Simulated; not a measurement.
Input file:

```yaml
crystal:
  periodic: [false, false, false]
  atoms:
    - {symbol: B, position_ang: [0.000000, 0.000000, 0.000000]}
    - {symbol: B, position_ang: [0.000000, 0.000000, 5.481000]}
basis:
  gaussian: {orbitals: cc-pVDZ}
magnetization: {spin_polarized: true, initial_magnetization: 0}
correlation: {method: bccd, electrons: outside_noble_gas, diis_vectors: 1}
accuracy: high
```

```sh
$ dft run in.yaml --threads 1 --pin off --events-out ev --progress --plain --max-ram 2393MiB
```

Problem. Roughly how long does this take on 1 thread of AMD EPYC 7B13, shared host, and how much host memory?

Solution. 3.6 s wall and 0.18 GiB.

```
478 factors; integrals over basis functions are off by at most 1.5e-9 eV
mean field evaluation 1: about -1330.6863 eV, gradient 2.1e0 eV
mean field evaluation 2: about -1330.6858 eV, gradient 2.1e0 eV
mean field evaluation 4: about -1330.7705 eV, gradient 1.6e-1 eV
mean field evaluation 8: about -1330.7708 eV, gradient 8.8e-5 eV
mean field evaluation 16: about -1330.7708 eV, gradient 1.7e-5 eV
mean field evaluation 32: about -1334.9818 eV, gradient 1.0e-1 eV
mean field evaluation 64: about -1334.9927 eV, gradient 8.4e-4 eV
mean field evaluation 96: about -1330.7708 eV, gradient 3.1e-4 eV
mean field evaluation 128: about -1331.2191 eV, gradient 8.5e-9 eV
mean field evaluation 160: about -1331.2552 eV, gradient 2.6e-8 eV
...
cycle  97  -3.19044266 eV  change  -4.2e-13 eV  update   1.3e-9
cycle  98  -3.19044266 eV  change  -1.2e-13 eV  update   1.2e-9
cycle  99  -3.19044266 eV  change  -3.4e-13 eV  update   1.2e-9
cycle 100  -3.19044266 eV  change  -1.6e-13 eV  update   1.1e-9
cycle 101  -3.19044266 eV  change  -3.3e-13 eV  update   1.0e-9
cycle 102  -3.19044266 eV  change  -8.1e-14 eV  update  9.3e-10
cycle 103  -3.19044266 eV  change  -2.4e-13 eV  update  8.7e-10
cycle 104  -3.19044266 eV  change  -1.1e-13 eV  update  8.1e-10
cycle 105  -3.19044266 eV  change  -2.5e-13 eV  update  7.6e-10
cycle 106  -3.19044266 eV  change  -6.4e-14 eV  update  7.0e-10
Total energy: -1338.18394574 eV, -49.1773529522 hartree
```
